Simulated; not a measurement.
The input, for the program:

```yaml
crystal:
  periodic: [false, false, false]
  atoms:
    - {symbol: Si, position_ang: [0.000000, 0.000000, 0.000000]}
    - {symbol: S, position_ang: [0.000000, 0.000000, 2.619000]}
basis:
  gaussian: {orbitals: cc-pVDZ}
hamiltonian: {xc: {name: PBE0}}
```

```sh
$ dft run in.yaml --threads 1 --pin off --events-out ev --progress --plain --max-ram 2393MiB
```

Q: Roughly how long does this take on 1 thread of Arm Neoverse V1, shared host, and how much host memory?

A: 0.54 s wall and 0.07 GiB.

```
379 factors; integrals over basis functions are off by at most 9.3e-4 eV
mean field evaluation 1: about -18695.9714 eV, gradient 3.6e1 eV
mean field evaluation 2: about -18593.8118 eV, gradient 1.2e2 eV
mean field evaluation 4: about -18702.1920 eV, gradient 1.6e1 eV
mean field evaluation 8: about -18703.0944 eV, gradient 4.0e-1 eV
mean field evaluation 16: about -18703.0945 eV, gradient 3.1e-5 eV
mean field -18703.09449296 eV, -687.3260452037 hartree, gradient 3.4e-5 eV, S^2 0.000000; 0 other end points of the search recorded, 0 dependent functions left out
reference -18703.09451143 eV, -687.3260458823 hartree; 15, 15 occupied and 21, 21 virtual orbitals, 379 factors
Total energy: -18703.09451143 eV, -687.3260458823 hartree
```
